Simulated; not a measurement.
Born–Oppenheimer molecular dynamics of BH$_{6}$N (8 atoms, charge 0, multiplicity 1). It starts from a rough guess of a transition structure, not a stationary point.

All numbers below come from an electronic-structure code, UKS PBE/def2-SVP.

```yaml
ensemble: NVE (velocity Verlet)
time_step: 0.5 fs
steps_asked: 150
starting_velocities_drawn_for: 300 K
seed: 336386
```

Frames 1 fs apart, positions in Å, forces in eV/Å.

Velocities at 30.0 fs (Å/ps):

```
B 0.35 0.53 -0.22
H -21.18 -15.43 -4.82
H -25.56 -1.65 -56.37
H 29.32 -19.53 37.28
H 4.29 -44.62 -25.72
N -1.05 10.30 7.33
H -13.39 -30.73 -62.30
H 37.39 -36.93 12.44
```

```xyz
8
Properties=species:S:1:pos:R:3:forces:R:3 time_fs=30.0 energy_less_start_eV=-0.813 T=1348
B -0.290 -0.719 -0.068 0.82 -0.38 -2.49
H 0.618 -1.370 -0.818 -1.42 0.83 1.06
H -1.398 -0.393 -0.636 0.66 -0.87 0.22
H -0.441 -1.109 1.063 0.01 -0.33 0.41
H 1.009 1.421 -0.122 1.69 1.23 -0.70
N 0.233 0.911 0.179 -3.20 -2.38 0.93
H -0.733 1.167 -0.016 0.20 1.36 -1.12
H 0.070 0.725 1.148 1.24 0.54 1.70
8
Properties=species:S:1:pos:R:3:forces:R:3 time_fs=31.0 energy_less_start_eV=-0.863 T=1411
B -0.289 -0.719 -0.070 0.28 -0.59 -1.97
H 0.590 -1.382 -0.817 -1.22 0.85 0.99
H -1.420 -0.398 -0.690 1.08 -0.91 0.68
H -0.411 -1.130 1.102 -0.06 -0.02 -0.41
H 1.022 1.382 -0.152 1.71 1.12 -0.77
N 0.231 0.921 0.187 -3.61 -2.41 1.10
H -0.745 1.142 -0.083 0.88 1.11 -0.45
H 0.112 0.691 1.167 0.94 0.84 0.83
8
Properties=species:S:1:pos:R:3:forces:R:3 time_fs=32.0 energy_less_start_eV=-0.891 T=1445
B -0.288 -0.719 -0.073 -0.20 -0.67 -1.32
H 0.550 -1.385 -0.808 -0.85 0.73 0.77
H -1.432 -0.413 -0.739 1.29 -0.86 1.00
H -0.383 -1.151 1.136 -0.16 0.24 -1.04
H 1.050 1.354 -0.188 0.58 0.39 -0.30
N 0.226 0.929 0.195 -2.58 -1.86 0.82
H -0.748 1.128 -0.154 1.36 0.87 0.26
H 0.164 0.665 1.195 0.56 1.16 -0.20
8
Properties=species:S:1:pos:R:3:forces:R:3 time_fs=33.0 energy_less_start_eV=-0.819 T=1353
B -0.288 -0.719 -0.077 -0.71 -0.55 -0.59
H 0.503 -1.382 -0.791 -0.27 0.45 0.38
H -1.431 -0.436 -0.778 1.33 -0.74 1.21
H -0.355 -1.170 1.161 -0.27 0.41 -1.43
H 1.084 1.329 -0.227 -0.79 -0.30 0.39
N 0.220 0.935 0.204 -0.89 -1.33 0.16
H -0.739 1.123 -0.223 1.50 0.69 0.90
H 0.222 0.650 1.221 0.10 1.38 -1.01
8
Properties=species:S:1:pos:R:3:forces:R:3 time_fs=34.0 energy_less_start_eV=-0.673 T=1167
B -0.287 -0.721 -0.082 -1.29 -0.22 0.22
H 0.453 -1.374 -0.770 0.51 -0.02 -0.20
H -1.418 -0.466 -0.805 1.24 -0.58 1.31
H -0.331 -1.185 1.172 -0.37 0.51 -1.62
H 1.111 1.302 -0.263 -1.72 -0.66 0.94
N 0.213 0.941 0.213 0.71 -1.06 -0.60
H -0.715 1.124 -0.283 1.30 0.58 1.36
H 0.280 0.648 1.237 -0.37 1.46 -1.42
8
Properties=species:S:1:pos:R:3:forces:R:3 time_fs=35.0 energy_less_start_eV=-0.544 T=1001
B -0.289 -0.722 -0.086 -1.82 0.20 1.05
H 0.408 -1.367 -0.752 1.36 -0.58 -0.86
H -1.393 -0.501 -0.820 0.99 -0.39 1.31
H -0.310 -1.195 1.168 -0.46 0.54 -1.62
H 1.121 1.269 -0.289 -2.07 -0.72 1.24
N 0.206 0.946 0.222 1.95 -1.03 -1.32
H -0.679 1.130 -0.331 0.82 0.56 1.60
H 0.334 0.660 1.240 -0.76 1.41 -1.39
8
Properties=species:S:1:pos:R:3:forces:R:3 time_fs=36.0 energy_less_start_eV=-0.506 T=953
B -0.291 -0.723 -0.090 -1.99 0.49 1.66
H 0.376 -1.365 -0.742 2.02 -0.98 -1.35
H -1.359 -0.540 -0.822 0.58 -0.16 1.18
H -0.293 -1.200 1.148 -0.55 0.51 -1.45
H 1.113 1.229 -0.304 -1.89 -0.58 1.25
N 0.201 0.950 0.230 2.75 -1.15 -1.95
H -0.635 1.143 -0.363 0.11 0.64 1.57
H 0.382 0.686 1.230 -1.02 1.23 -0.91
8
Properties=species:S:1:pos:R:3:forces:R:3 time_fs=37.0 energy_less_start_eV=-0.563 T=1024
B -0.296 -0.724 -0.092 -1.49 0.42 1.79
H 0.363 -1.372 -0.744 2.19 -0.95 -1.39
H -1.319 -0.581 -0.813 -0.05 0.08 0.87
H -0.282 -1.200 1.114 -0.61 0.40 -1.08
H 1.086 1.183 -0.308 -1.14 -0.31 0.92
N 0.198 0.953 0.236 2.92 -1.42 -2.42
H -0.591 1.161 -0.381 -0.73 0.81 1.31
H 0.419 0.723 1.211 -1.10 0.98 -0.01
8
Properties=species:S:1:pos:R:3:forces:R:3 time_fs=38.0 energy_less_start_eV=-0.616 T=1091
B -0.301 -0.725 -0.092 -0.29 0.04 1.41
H 0.371 -1.388 -0.759 1.85 -0.47 -0.96
H -1.280 -0.621 -0.796 -0.88 0.31 0.37
H -0.276 -1.196 1.071 -0.63 0.18 -0.46
H 1.048 1.135 -0.302 0.20 0.01 0.18
N 0.197 0.956 0.241 2.26 -1.89 -2.57
H -0.553 1.187 -0.386 -1.50 1.05 0.96
H 0.447 0.770 1.193 -1.00 0.77 1.08
8
Properties=species:S:1:pos:R:3:forces:R:3 time_fs=39.0 energy_less_start_eV=-0.584 T=1051
B -0.307 -0.725 -0.092 1.19 -0.30 0.69
H 0.396 -1.408 -0.784 1.24 0.20 -0.33
H -1.249 -0.658 -0.775 -1.76 0.48 -0.24
H -0.277 -1.190 1.023 -0.61 -0.17 0.40
H 1.013 1.087 -0.295 1.81 0.26 -0.83
N 0.197 0.957 0.244 0.86 -2.46 -2.27
H -0.529 1.223 -0.381 -1.87 1.27 0.75
H 0.465 0.824 1.184 -0.87 0.71 1.83
8
Properties=species:S:1:pos:R:3:forces:R:3 time_fs=40.0 energy_less_start_eV=-0.569 T=1036
B -0.312 -0.726 -0.090 2.38 -0.36 -0.24
H 0.433 -1.426 -0.811 0.60 0.79 0.24
H -1.235 -0.690 -0.757 -2.35 0.55 -0.73
H -0.283 -1.187 0.979 -0.54 -0.60 1.40
H 0.995 1.041 -0.296 2.73 0.31 -1.47
N 0.197 0.956 0.245 -0.38 -2.82 -1.73
H -0.523 1.271 -0.369 -1.60 1.32 0.86
H 0.474 0.885 1.193 -0.84 0.80 1.66
8
Properties=species:S:1:pos:R:3:forces:R:3 time_fs=41.0 energy_less_start_eV=-0.719 T=1227
B -0.315 -0.727 -0.089 2.83 -0.22 -1.22
H 0.476 -1.437 -0.837 0.07 1.18 0.66
H -1.243 -0.717 -0.745 -2.34 0.56 -0.84
H -0.294 -1.188 0.948 -0.45 -0.97 2.19
H 1.002 0.998 -0.311 2.17 0.25 -1.13
N 0.198 0.954 0.245 -0.58 -2.70 -1.45
H -0.532 1.332 -0.349 -0.77 1.07 1.18
H 0.475 0.954 1.217 -0.92 0.83 0.61
```

Of the whole run (75 fs, mean temperature of the second half 1320 K): The conserved energy stayed within 0.83 meV per atom of its start (net change -0.23 meV per atom), so the integration is sound. The system heated up, since it started high on the potential surface and ran downhill. A run of 0.075 ps of so small a system gives no equilibrium averages. The orbitals stay closed-shell, which can raise the energy where a bond breaks towards radicals; this wasn't checked here.

The run took 4.3 min on 1 thread of Arm Neoverse V1, on a shared host, peak memory 0.1 GiB.
